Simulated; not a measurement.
The input, for the program:

```yaml
crystal:
  periodic: [false, false, false]
  atoms:
    - {symbol: Al, position_ang: [0.000000, 0.000000, 0.089314]}
    - {symbol: N, position_ang: [0.000000, 0.000000, -2.954854]}
    - {symbol: H, position_ang: [0.000000, 0.000000, 2.865540]}
basis:
  gaussian: {orbitals: STO-3G}
magnetization: {spin_polarized: false, initial_magnetization: 1}
correlation: {method: fic_mrcisd_q, electrons: all, active_space: {window: {electrons: 3, orbitals: 3}, states: [{multiplicity: 2, weights: [1, 1]}], root: 5}}
```

```sh
$ dft run in.yaml --threads 1 --pin off --events-out ev --progress --plain --max-ram 2393MiB
```

Q: One thing in this input was set wrong on purpose, beside settings that are merely unusual. What is the gravest fault, and what does the program do?

A: Root beyond the states. How the run ends: refused.
```
Error: the active space averages no state 5, counted from zero
```

The run behind this (3 atoms in its input) lasted 0.03 s of wall time on one thread of Arm Neoverse V1. The host was shared with other jobs. The program was a development build.
